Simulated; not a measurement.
**Molecular dynamics of C3H7FOS**

Input:

```yaml
crystal:
  periodic: [false, false, false]
  atoms:
    - { symbol: O, position_ang: [-0.769501, -1.335076, -0.754682] }
    - { symbol: C, position_ang: [0.47359, -0.826379, -0.161737] }
    - { symbol: S, position_ang: [1.301561, -2.027118, 0.981653] }
    - { symbol: C, position_ang: [0.091824, 0.522369, 0.543533] }
    - { symbol: C, position_ang: [-0.495981, 1.556343, -0.490919] }
    - { symbol: F, position_ang: [-0.905196, 2.746353, 0.144479] }
    - { symbol: H, position_ang: [-0.439316, -2.168141, -1.258809] }
    - { symbol: H, position_ang: [1.235884, -0.611307, -0.949186] }
    - { symbol: H, position_ang: [0.280917, -2.018975, 1.882967] }
    - { symbol: H, position_ang: [0.985693, 0.948778, 1.03019] }
    - { symbol: H, position_ang: [-0.664245, 0.326244, 1.323855] }
    - { symbol: H, position_ang: [0.282861, 1.779091, -1.262384] }
    - { symbol: H, position_ang: [-1.35759, 1.073018, -1.014159] }
basis:
  gaussian: { orbitals: STO-3G }
hamiltonian:
  xc: b3lyp
md:
  timestep: 1.0
  n_steps: 250
  ensemble: nve
  temperature: 1000.0
  initial_velocities: maxwell_boltzmann
  seed: 332191
scf:
  lower_state_search: "off"
```

Command:

```bash
$ dft run input.yaml --threads 1 --pin off --max-ram 2048MiB --backend cpu --events-out ev --progress --plain --runs-dir out
```

It starts from a relaxed structure.

Output, in part (one step line in 3, the closing report, with atoms numbered from 0):

```
md step     0: t =     0.00 fs  T =  1000.0 K  F+E_penalty+E_count = -18596.93605979 eV  E_kin = 1.421860 eV  conserved = -18595.51419981 eV  (13 SCF iters)
md step     3: t =     3.00 fs  T =   646.4 K  F+E_penalty+E_count = -18596.39871423 eV  E_kin = 0.919080 eV  conserved = -18595.47963420 eV  (18 SCF iters)
md step     6: t =     6.00 fs  T =   520.0 K  F+E_penalty+E_count = -18596.22521773 eV  E_kin = 0.739348 eV  conserved = -18595.48586986 eV  (18 SCF iters)
md step     9: t =     9.00 fs  T =   656.4 K  F+E_penalty+E_count = -18596.43582080 eV  E_kin = 0.933264 eV  conserved = -18595.50255636 eV  (18 SCF iters)
md step    12: t =    12.00 fs  T =   507.4 K  F+E_penalty+E_count = -18596.19453219 eV  E_kin = 0.721519 eV  conserved = -18595.47301359 eV  (18 SCF iters)
md step    15: t =    15.00 fs  T =   543.6 K  F+E_penalty+E_count = -18596.26991890 eV  E_kin = 0.772969 eV  conserved = -18595.49694969 eV  (19 SCF iters)
md step    18: t =    18.00 fs  T =   352.7 K  F+E_penalty+E_count = -18595.98611397 eV  E_kin = 0.501422 eV  conserved = -18595.48469174 eV  (19 SCF iters)
md step    21: t =    21.00 fs  T =   384.3 K  F+E_penalty+E_count = -18596.02773555 eV  E_kin = 0.546396 eV  conserved = -18595.48133983 eV  (18 SCF iters)
md step    24: t =    24.00 fs  T =   583.6 K  F+E_penalty+E_count = -18596.33030240 eV  E_kin = 0.829859 eV  conserved = -18595.50044308 eV  (18 SCF iters)
md step    27: t =    27.00 fs  T =   474.8 K  F+E_penalty+E_count = -18596.15564929 eV  E_kin = 0.675128 eV  conserved = -18595.48052172 eV  (18 SCF iters)
md step    30: t =    30.00 fs  T =   524.2 K  F+E_penalty+E_count = -18596.23941230 eV  E_kin = 0.745349 eV  conserved = -18595.49406368 eV  (18 SCF iters)
md step    33: t =    33.00 fs  T =   574.0 K  F+E_penalty+E_count = -18596.31035445 eV  E_kin = 0.816081 eV  conserved = -18595.49427351 eV  (18 SCF iters)
md step    36: t =    36.00 fs  T =   594.6 K  F+E_penalty+E_count = -18596.32777875 eV  E_kin = 0.845378 eV  conserved = -18595.48240069 eV  (17 SCF iters)
md step    39: t =    39.00 fs  T =   704.2 K  F+E_penalty+E_count = -18596.50161953 eV  E_kin = 1.001256 eV  conserved = -18595.50036401 eV  (19 SCF iters)
md step    42: t =    42.00 fs  T =   536.6 K  F+E_penalty+E_count = -18596.24771016 eV  E_kin = 0.763034 eV  conserved = -18595.48467651 eV  (18 SCF iters)
md step    45: t =    45.00 fs  T =   516.6 K  F+E_penalty+E_count = -18596.22028026 eV  E_kin = 0.734511 eV  conserved = -18595.48576951 eV  (18 SCF iters)
md step    48: t =    48.00 fs  T =   572.8 K  F+E_penalty+E_count = -18596.31193593 eV  E_kin = 0.814376 eV  conserved = -18595.49755986 eV  (18 SCF iters)
md step    51: t =    51.00 fs  T =   441.3 K  F+E_penalty+E_count = -18596.11317002 eV  E_kin = 0.627526 eV  conserved = -18595.48564352 eV  (18 SCF iters)
md step    54: t =    54.00 fs  T =   452.0 K  F+E_penalty+E_count = -18596.13403656 eV  E_kin = 0.642624 eV  conserved = -18595.49141262 eV  (18 SCF iters)
md step    57: t =    57.00 fs  T =   481.3 K  F+E_penalty+E_count = -18596.17694902 eV  E_kin = 0.684371 eV  conserved = -18595.49257765 eV  (18 SCF iters)
md step    60: t =    60.00 fs  T =   476.4 K  F+E_penalty+E_count = -18596.16160681 eV  E_kin = 0.677311 eV  conserved = -18595.48429600 eV  (18 SCF iters)
md step    63: t =    63.00 fs  T =   464.8 K  F+E_penalty+E_count = -18596.14933920 eV  E_kin = 0.660811 eV  conserved = -18595.48852833 eV  (18 SCF iters)
md step    66: t =    66.00 fs  T =   491.4 K  F+E_penalty+E_count = -18596.19175067 eV  E_kin = 0.698715 eV  conserved = -18595.49303542 eV  (18 SCF iters)
md step    69: t =    69.00 fs  T =   486.1 K  F+E_penalty+E_count = -18596.17208186 eV  E_kin = 0.691219 eV  conserved = -18595.48086270 eV  (18 SCF iters)
md step    72: t =    72.00 fs  T =   581.0 K  F+E_penalty+E_count = -18596.32082233 eV  E_kin = 0.826062 eV  conserved = -18595.49476018 eV  (17 SCF iters)
md step    75: t =    75.00 fs  T =   483.7 K  F+E_penalty+E_count = -18596.18033593 eV  E_kin = 0.687689 eV  conserved = -18595.49264729 eV  (17 SCF iters)
md step    78: t =    78.00 fs  T =   339.3 K  F+E_penalty+E_count = -18595.96165690 eV  E_kin = 0.482503 eV  conserved = -18595.47915380 eV  (18 SCF iters)
md step    81: t =    81.00 fs  T =   539.9 K  F+E_penalty+E_count = -18596.26918150 eV  E_kin = 0.767715 eV  conserved = -18595.50146608 eV  (18 SCF iters)
md step    84: t =    84.00 fs  T =   459.3 K  F+E_penalty+E_count = -18596.13789846 eV  E_kin = 0.653041 eV  conserved = -18595.48485751 eV  (18 SCF iters)
md step    87: t =    87.00 fs  T =   435.3 K  F+E_penalty+E_count = -18596.10594065 eV  E_kin = 0.618876 eV  conserved = -18595.48706490 eV  (18 SCF iters)
md step    90: t =    90.00 fs  T =   480.4 K  F+E_penalty+E_count = -18596.18254720 eV  E_kin = 0.683005 eV  conserved = -18595.49954260 eV  (18 SCF iters)
md step    93: t =    93.00 fs  T =   349.6 K  F+E_penalty+E_count = -18595.97428928 eV  E_kin = 0.497050 eV  conserved = -18595.47723956 eV  (18 SCF iters)
md step    96: t =    96.00 fs  T =   536.6 K  F+E_penalty+E_count = -18596.25917474 eV  E_kin = 0.763035 eV  conserved = -18595.49613939 eV  (18 SCF iters)
md step    99: t =    99.00 fs  T =   559.8 K  F+E_penalty+E_count = -18596.28865661 eV  E_kin = 0.795979 eV  conserved = -18595.49267798 eV  (18 SCF iters)
md step   102: t =   102.00 fs  T =   396.6 K  F+E_penalty+E_count = -18596.04417602 eV  E_kin = 0.563954 eV  conserved = -18595.48022219 eV  (18 SCF iters)
md step   105: t =   105.00 fs  T =   467.1 K  F+E_penalty+E_count = -18596.16581799 eV  E_kin = 0.664119 eV  conserved = -18595.50169942 eV  (18 SCF iters)
md step   108: t =   108.00 fs  T =   340.0 K  F+E_penalty+E_count = -18595.95988918 eV  E_kin = 0.483384 eV  conserved = -18595.47650544 eV  (19 SCF iters)
md step   111: t =   111.00 fs  T =   477.4 K  F+E_penalty+E_count = -18596.17467322 eV  E_kin = 0.678797 eV  conserved = -18595.49587632 eV  (17 SCF iters)
md step   114: t =   114.00 fs  T =   439.5 K  F+E_penalty+E_count = -18596.12151714 eV  E_kin = 0.624899 eV  conserved = -18595.49661838 eV  (18 SCF iters)
md step   117: t =   117.00 fs  T =   237.4 K  F+E_penalty+E_count = -18595.80674445 eV  E_kin = 0.337571 eV  conserved = -18595.46917320 eV  (19 SCF iters)
md step   120: t =   120.00 fs  T =   561.1 K  F+E_penalty+E_count = -18596.30490007 eV  E_kin = 0.797768 eV  conserved = -18595.50713162 eV  (18 SCF iters)
md step   123: t =   123.00 fs  T =   494.2 K  F+E_penalty+E_count = -18596.18385530 eV  E_kin = 0.702736 eV  conserved = -18595.48111922 eV  (18 SCF iters)
md step   126: t =   126.00 fs  T =   544.7 K  F+E_penalty+E_count = -18596.26184701 eV  E_kin = 0.774466 eV  conserved = -18595.48738079 eV  (18 SCF iters)
md step   129: t =   129.00 fs  T =   629.4 K  F+E_penalty+E_count = -18596.40027279 eV  E_kin = 0.894861 eV  conserved = -18595.50541130 eV  (18 SCF iters)
md step   132: t =   132.00 fs  T =   430.8 K  F+E_penalty+E_count = -18596.08252816 eV  E_kin = 0.612599 eV  conserved = -18595.46992930 eV  (18 SCF iters)
md step   135: t =   135.00 fs  T =   672.0 K  F+E_penalty+E_count = -18596.45505007 eV  E_kin = 0.955427 eV  conserved = -18595.49962277 eV  (17 SCF iters)
md step   138: t =   138.00 fs  T =   595.8 K  F+E_penalty+E_count = -18596.33975023 eV  E_kin = 0.847110 eV  conserved = -18595.49263993 eV  (18 SCF iters)
md step   141: t =   141.00 fs  T =   398.9 K  F+E_penalty+E_count = -18596.04577465 eV  E_kin = 0.567180 eV  conserved = -18595.47859461 eV  (18 SCF iters)
md step   144: t =   144.00 fs  T =   445.0 K  F+E_penalty+E_count = -18596.13313036 eV  E_kin = 0.632791 eV  conserved = -18595.50033969 eV  (17 SCF iters)
md step   147: t =   147.00 fs  T =   325.2 K  F+E_penalty+E_count = -18595.94343304 eV  E_kin = 0.462444 eV  conserved = -18595.48098938 eV  (19 SCF iters)
md step   150: t =   150.00 fs  T =   415.0 K  F+E_penalty+E_count = -18596.08336629 eV  E_kin = 0.590002 eV  conserved = -18595.49336418 eV  (18 SCF iters)
md step   153: t =   153.00 fs  T =   348.5 K  F+E_penalty+E_count = -18595.99005650 eV  E_kin = 0.495554 eV  conserved = -18595.49450224 eV  (19 SCF iters)
md step   156: t =   156.00 fs  T =   224.1 K  F+E_penalty+E_count = -18595.79664526 eV  E_kin = 0.318677 eV  conserved = -18595.47796837 eV  (19 SCF iters)
md step   159: t =   159.00 fs  T =   477.6 K  F+E_penalty+E_count = -18596.17704605 eV  E_kin = 0.679122 eV  conserved = -18595.49792357 eV  (18 SCF iters)
md step   162: t =   162.00 fs  T =   495.3 K  F+E_penalty+E_count = -18596.18952119 eV  E_kin = 0.704187 eV  conserved = -18595.48533419 eV  (19 SCF iters)
md step   165: t =   165.00 fs  T =   477.5 K  F+E_penalty+E_count = -18596.16420456 eV  E_kin = 0.678913 eV  conserved = -18595.48529198 eV  (18 SCF iters)
md step   168: t =   168.00 fs  T =   531.7 K  F+E_penalty+E_count = -18596.24906532 eV  E_kin = 0.755938 eV  conserved = -18595.49312762 eV  (19 SCF iters)
md step   171: t =   171.00 fs  T =   524.7 K  F+E_penalty+E_count = -18596.22645867 eV  E_kin = 0.746079 eV  conserved = -18595.48037992 eV  (17 SCF iters)
md step   174: t =   174.00 fs  T =   629.1 K  F+E_penalty+E_count = -18596.38807208 eV  E_kin = 0.894541 eV  conserved = -18595.49353069 eV  (18 SCF iters)
md step   177: t =   177.00 fs  T =   563.2 K  F+E_penalty+E_count = -18596.29174018 eV  E_kin = 0.800760 eV  conserved = -18595.49097993 eV  (18 SCF iters)
md step   180: t =   180.00 fs  T =   492.5 K  F+E_penalty+E_count = -18596.18376570 eV  E_kin = 0.700271 eV  conserved = -18595.48349435 eV  (18 SCF iters)
md step   183: t =   183.00 fs  T =   564.7 K  F+E_penalty+E_count = -18596.29681678 eV  E_kin = 0.802922 eV  conserved = -18595.49389452 eV  (18 SCF iters)
md step   186: t =   186.00 fs  T =   563.6 K  F+E_penalty+E_count = -18596.29536589 eV  E_kin = 0.801349 eV  conserved = -18595.49401674 eV  (18 SCF iters)
md step   189: t =   189.00 fs  T =   430.2 K  F+E_penalty+E_count = -18596.09433907 eV  E_kin = 0.611743 eV  conserved = -18595.48259592 eV  (18 SCF iters)
md step   192: t =   192.00 fs  T =   472.7 K  F+E_penalty+E_count = -18596.16418105 eV  E_kin = 0.672159 eV  conserved = -18595.49202162 eV  (17 SCF iters)
md step   195: t =   195.00 fs  T =   566.7 K  F+E_penalty+E_count = -18596.29741792 eV  E_kin = 0.805745 eV  conserved = -18595.49167265 eV  (17 SCF iters)
md step   198: t =   198.00 fs  T =   538.1 K  F+E_penalty+E_count = -18596.24643091 eV  E_kin = 0.765036 eV  conserved = -18595.48139518 eV  (17 SCF iters)
md step   201: t =   201.00 fs  T =   566.6 K  F+E_penalty+E_count = -18596.30288582 eV  E_kin = 0.805671 eV  conserved = -18595.49721468 eV  (17 SCF iters)
md step   204: t =   204.00 fs  T =   413.2 K  F+E_penalty+E_count = -18596.06900286 eV  E_kin = 0.587575 eV  conserved = -18595.48142738 eV  (18 SCF iters)
md step   207: t =   207.00 fs  T =   474.3 K  F+E_penalty+E_count = -18596.15931338 eV  E_kin = 0.674411 eV  conserved = -18595.48490238 eV  (18 SCF iters)
md step   210: t =   210.00 fs  T =   608.4 K  F+E_penalty+E_count = -18596.36495183 eV  E_kin = 0.865090 eV  conserved = -18595.49986210 eV  (18 SCF iters)
md step   213: t =   213.00 fs  T =   421.8 K  F+E_penalty+E_count = -18596.07981492 eV  E_kin = 0.599749 eV  conserved = -18595.48006584 eV  (18 SCF iters)
md step   216: t =   216.00 fs  T =   428.6 K  F+E_penalty+E_count = -18596.10209330 eV  E_kin = 0.609438 eV  conserved = -18595.49265574 eV  (18 SCF iters)
md step   219: t =   219.00 fs  T =   464.1 K  F+E_penalty+E_count = -18596.15043055 eV  E_kin = 0.659947 eV  conserved = -18595.49048330 eV  (18 SCF iters)
md step   222: t =   222.00 fs  T =   499.1 K  F+E_penalty+E_count = -18596.19147391 eV  E_kin = 0.709674 eV  conserved = -18595.48180031 eV  (18 SCF iters)
md step   225: t =   225.00 fs  T =   641.3 K  F+E_penalty+E_count = -18596.41191754 eV  E_kin = 0.911796 eV  conserved = -18595.50012199 eV  (18 SCF iters)
md step   228: t =   228.00 fs  T =   474.2 K  F+E_penalty+E_count = -18596.15124297 eV  E_kin = 0.674297 eV  conserved = -18595.47694583 eV  (18 SCF iters)
md step   231: t =   231.00 fs  T =   588.5 K  F+E_penalty+E_count = -18596.32921550 eV  E_kin = 0.836705 eV  conserved = -18595.49251031 eV  (18 SCF iters)
md step   234: t =   234.00 fs  T =   670.0 K  F+E_penalty+E_count = -18596.44917385 eV  E_kin = 0.952715 eV  conserved = -18595.49645859 eV  (17 SCF iters)
md step   237: t =   237.00 fs  T =   547.3 K  F+E_penalty+E_count = -18596.25314065 eV  E_kin = 0.778122 eV  conserved = -18595.47501846 eV  (17 SCF iters)
md step   240: t =   240.00 fs  T =   723.5 K  F+E_penalty+E_count = -18596.53484685 eV  E_kin = 1.028746 eV  conserved = -18595.50610128 eV  (18 SCF iters)
md step   243: t =   243.00 fs  T =   504.0 K  F+E_penalty+E_count = -18596.19869807 eV  E_kin = 0.716576 eV  conserved = -18595.48212251 eV  (17 SCF iters)
md step   246: t =   246.00 fs  T =   442.1 K  F+E_penalty+E_count = -18596.11187954 eV  E_kin = 0.628581 eV  conserved = -18595.48329879 eV  (18 SCF iters)
md step   249: t =   249.00 fs  T =   556.5 K  F+E_penalty+E_count = -18596.29400424 eV  E_kin = 0.791313 eV  conserved = -18595.50269109 eV  (19 SCF iters)
md step   250: t =   250.00 fs  T =   554.2 K  F+E_penalty+E_count = -18596.29188134 eV  E_kin = 0.787940 eV  conserved = -18595.50394101 eV  (19 SCF iters)
Total energy: -18596.29207480 eV, -683.4011287293 hartree
Atom 0 at    -1.037786    -2.013013    -0.313475 Å, force     0.950535    -0.310818    -0.319060 eV/Å
Atom 1 at     0.071922    -1.015257    -0.359225 Å, force    -0.204947    -1.433547    -0.678593 eV/Å
Atom 2 at     1.460274    -1.394240     0.818425 Å, force    -1.150400    -0.028795     0.526723 eV/Å
Atom 3 at    -0.822425     0.209455    -0.064618 Å, force    -0.368785     1.612430    -1.226010 eV/Å
Atom 4 at     0.082730     1.458601    -0.067013 Å, force     1.257340     1.224447    -0.922287 eV/Å
Atom 5 at    -0.409818     2.708008     0.326986 Å, force    -0.953302     0.213854     0.295693 eV/Å
Atom 6 at    -0.766430    -2.646594    -1.062104 Å, force     0.057068    -0.686676    -0.211536 eV/Å
Atom 7 at     0.653862    -0.985892    -1.331736 Å, force    -1.147352     0.329924     0.224691 eV/Å
Atom 8 at     0.536834    -1.701751     1.792486 Å, force     0.621405     0.077747    -0.004168 eV/Å
Atom 9 at    -1.210880     0.067780     0.941646 Å, force    -0.692062    -0.040839     0.438396 eV/Å
Atom 10 at    -1.659504     0.305399    -0.831990 Å, force     0.913719    -0.363090     1.019313 eV/Å
Atom 11 at     0.877620     1.171523     0.635243 Å, force     0.963125    -0.044522     0.287706 eV/Å
Atom 12 at     0.550577     1.615985    -1.093548 Å, force    -0.246344    -0.550116     0.569133 eV/Å
Dipole moment:     0.077433    -0.260164    -0.210735 e Å
```

All steps were run. The conserved energy stayed within 3.6 meV per atom of its start (net change 0.79 meV per atom), so there is no drift, though single steps change it by up to 27 meV in the whole system, a sign of fast motions only just resolved. The temperature averaged 0.51 of the 1000 K drawn at the start: a run that starts near a minimum puts about half its kinetic energy into the potential. A run of 0.25 ps of so small a system gives no equilibrium averages. Limits of this set-up: minimal basis.

The same pairs are bonded in the first frame and the last. Pairs count as bonded within 1.25 times the sum of covalent radii (0.12 Å more for H–H).

Last frame:

```xyz
13
Properties=species:S:1:pos:R:3
O -1.038 -2.013 -0.314
C 0.072 -1.015 -0.359
S 1.460 -1.394 0.818
C -0.822 0.209 -0.065
C 0.083 1.459 -0.067
F -0.410 2.708 0.327
H -0.766 -2.647 -1.062
H 0.654 -0.986 -1.332
H 0.537 -1.702 1.792
H -1.211 0.068 0.942
H -1.659 0.305 -0.832
H 0.878 1.171 0.635
H 0.551 1.616 -1.093
```

Time of the run: 5.1 min on 1 thread of Intel(R) Xeon(R) 6975P-C (Granite Rapids), with other jobs on the host, peak memory 0.11 GiB.
